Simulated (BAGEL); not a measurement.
# PHF4 (SMILES F[PH](F)(F)F): HF/6-31G(d) (density fitting with qzvpp-jkfit, spherical functions)

Aim: the vertical singlet–triplet gap of PHF4 at HF/6-31G* (density fitting with qzvpp-jkfit, spherical functions), from 2 runs. 

The calculation is run with BAGEL 1.2.2.

4 further runs of the same task are left out: 1 that didn't finish, 3 set aside as unsound or not needed.

## Step 1: The system as given

PHF4 has 6 atoms, charge 0, and is taken as a singlet. SMILES: `F[PH](F)(F)F`. The coordinates come from a GFN2-xTB relaxation.

Bond lengths: F1–P2 1.601 Å, P2–F3 1.600 Å, P2–F4 1.600 Å, P2–F5 1.597 Å, P2–H6 1.377 Å. Angles: F1–P2–F3 120.9°, F1–P2–F4 87.4°, F1–P2–F5 119.5°, F3–P2–F4 87.4°, F3–P2–F5 119.1°, F4–P2–F5 87.7°, F1–P2–H6 92.3°, F3–P2–H6 92.4°, F4–P2–H6 179.5°, F5–P2–H6 92.7°.

## Step 2: A single-point energy at HF/6-31G(d) (density fitting with qzvpp-jkfit, spherical functions)

input.json

```json
{ "bagel": [

{
  "title": "molecule",
  "basis": "6-31gs.json",
  "df_basis": "qzvpp-jkfit",
  "angstrom": true,
  "geometry": [
    { "atom": "F", "xyz": [      -1.204360,      -0.809000,       0.676720 ] },
    { "atom": "P", "xyz": [       0.020810,       0.021280,       0.065360 ] },
    { "atom": "F", "xyz": [       1.429870,      -0.682640,      -0.217420 ] },
    { "atom": "F", "xyz": [      -0.444930,      -0.494460,      -1.375400 ] },
    { "atom": "F", "xyz": [      -0.222440,       1.510330,      -0.459430 ] },
    { "atom": "H", "xyz": [       0.421050,       0.454480,       1.310160 ] }
  ]
},

{ "title": "hf" },

{ "title": "print", "file": "orbitals.molden", "orbitals": true }

]}
```

The basis set 6-31G* is read from a file made from the Basis Set Exchange's data (not shown).

The run is started by

```sh
$ BAGEL_NUM_THREADS=1 BAGEL input.json > input.out
```

Output:

```text
* using 1 threads per process

  ===============================================================
  ===============================================================

  *** Geometry ***

  { "atom" : "F", "xyz" : [     -2.275911,     -1.528788,      1.278815 ] },
  { "atom" : "P", "xyz" : [      0.039325,      0.040213,      0.123512 ] },
  { "atom" : "F", "xyz" : [      2.702063,     -1.290003,     -0.410864 ] },
  { "atom" : "F", "xyz" : [     -0.840796,     -0.934394,     -2.599129 ] },
  { "atom" : "F", "xyz" : [     -0.420351,      2.854110,     -0.868197 ] },
  { "atom" : "H", "xyz" : [      0.795669,      0.858843,      2.475844 ] },

  Number of auxiliary basis functions:      454

  Since a DF basis is specified, we compute 2- and 3-index integrals:
    o Being stored without compression. Storage requirement is 0.021 GB

  Number of basis functions:       76
  Number of electrons      :       52

    * METHOD: MOLECULE                             0.17

  *** RHF ***

  === Nuclear Repulsion ===
   297.2005545762

      * DIIS with orbital gradients will be used.

  === RHF iteration (6-31gs.json) ===
      0       -738.80247187          0.02742317           0.06
      1       -739.00581876          0.01782628           0.06
      2       -739.12816231          0.00106035           0.06
      3       -739.12906252          0.00040735           0.06
      4       -739.12915498          0.00009763           0.06
      5       -739.12916510          0.00001882           0.06
      6       -739.12916556          0.00000433           0.06
      7       -739.12916558          0.00000116           0.06
      8       -739.12916558          0.00000033           0.06
      9       -739.12916558          0.00000011           0.06
     10       -739.12916558          0.00000004           0.06
     11       -739.12916558          0.00000001           0.06
     12       -739.12916558          0.00000000           0.06
    * SCF iteration converged.

    * Permanent dipole moment:
           (   -0.246257,    -0.264881,    -0.765620) a.u.

    * METHOD: HF                                   0.93

    * METHOD: PRINT                                0.01

  ===============================================================
```

It took 1.3 s on 1 thread of Arm Neoverse V2, shared host; peak memory 0.1 GiB.

## Step 3: The triplet at the same level

calc.json

```json
{ "bagel": [

{
  "title": "molecule",
  "basis": "6-31gs.json",
  "df_basis": "qzvpp-jkfit",
  "angstrom": true,
  "geometry": [
    { "atom": "F", "xyz": [      -1.204360,      -0.809000,       0.676720 ] },
    { "atom": "P", "xyz": [       0.020810,       0.021280,       0.065360 ] },
    { "atom": "F", "xyz": [       1.429870,      -0.682640,      -0.217420 ] },
    { "atom": "F", "xyz": [      -0.444930,      -0.494460,      -1.375400 ] },
    { "atom": "F", "xyz": [      -0.222440,       1.510330,      -0.459430 ] },
    { "atom": "H", "xyz": [       0.421050,       0.454480,       1.310160 ] }
  ]
},

{
  "title": "uhf",
  "charge": 0,
  "nopen": 2
},

{
  "title": "print",
  "file": "orbitals.molden",
  "orbitals": true
}

]}
```

The basis set 6-31G* is read from a file made from the Basis Set Exchange's data (not shown).

The run is started by

```sh
$ BAGEL_NUM_THREADS=1 BAGEL calc.json > calc.out
```

Output:

```text
* using 1 threads per process

  ===============================================================
  ===============================================================

  *** Geometry ***

  { "atom" : "F", "xyz" : [     -2.275911,     -1.528788,      1.278815 ] },
  { "atom" : "P", "xyz" : [      0.039325,      0.040213,      0.123512 ] },
  { "atom" : "F", "xyz" : [      2.702063,     -1.290003,     -0.410864 ] },
  { "atom" : "F", "xyz" : [     -0.840796,     -0.934394,     -2.599129 ] },
  { "atom" : "F", "xyz" : [     -0.420351,      2.854110,     -0.868197 ] },
  { "atom" : "H", "xyz" : [      0.795669,      0.858843,      2.475844 ] },

  Number of auxiliary basis functions:      454

  Since a DF basis is specified, we compute 2- and 3-index integrals:
    o Being stored without compression. Storage requirement is 0.021 GB

  Number of basis functions:       76
  Number of electrons      :       52

    * METHOD: MOLECULE                             0.17

  *** Open-shell HF ***

  === Nuclear Repulsion ===
   297.2005545762

      * DIIS with orbital gradients will be used.

  === UHF iteration (6-31gs.json) ===
      0       -738.37110641          0.05197165           0.13
      1       -738.58161612          0.03833207           0.12
      2       -738.67638551          0.02414937           0.13
      3       -738.74121388          0.00169257           0.13
      4       -738.74449227          0.00113092           0.13
      5       -738.74598300          0.00064719           0.13
      6       -738.74669219          0.00026855           0.13
      7       -738.74682896          0.00012703           0.13
      8       -738.74687673          0.00004720           0.13
      9       -738.74688255          0.00002752           0.13
     10       -738.74688443          0.00001948           0.13
     11       -738.74688543          0.00001434           0.13
     12       -738.74688634          0.00001232           0.14
     13       -738.74688710          0.00000975           0.13
     14       -738.74688795          0.00000680           0.13
     15       -738.74688837          0.00000370           0.13
     16       -738.74688846          0.00000241           0.12
     17       -738.74688848          0.00000162           0.12
     18       -738.74688849          0.00000097           0.12
     19       -738.74688849          0.00000059           0.12
     20       -738.74688849          0.00000037           0.13
     21       -738.74688849          0.00000030           0.12
     22       -738.74688849          0.00000024           0.12
     23       -738.74688849          0.00000015           0.12
     24       -738.74688849          0.00000011           0.13
     25       -738.74688849          0.00000007           0.12
     26       -738.74688849          0.00000005           0.12
     27       -738.74688849          0.00000003           0.13
     28       -738.74688849          0.00000002           0.13
     29       -738.74688849          0.00000002           0.13
     30       -738.74688849          0.00000001           0.13
     31       -738.74688849          0.00000001           0.12
    * SCF iteration converged.

    * S^2 (UHF) is 2.0177

    * Permanent dipole moment:
           (   -0.244728,    -0.334860,    -0.740089) a.u.

    * METHOD: UHF                                  4.17

    * METHOD: PRINT                                0.01

  ===============================================================
```

It took 4.5 s on 1 thread of Arm Neoverse V2, shared host; peak memory 0.1 GiB.

## Step 4: Outcome

At HF/6-31G* (density fitting with qzvpp-jkfit, spherical functions):

```
                                        quantity          value
                           singlet: total energy  -739.12917 Eh
                          singlet: dipole moment         2.15 D
                            singlet: HOMO energy      -15.57 eV
                            singlet: LUMO energy        5.50 eV
                          singlet: HOMO–LUMO gap       21.07 eV
                           triplet: total energy  -738.74689 Eh
                          triplet: dipole moment         2.16 D
                                   triplet: ⟨S²⟩          2.018
vertical energy of the triplet above the singlet      10.402 eV
```

In words: At this shape the triplet lies 10.40 eV (1004 kJ/mol) above the singlet.
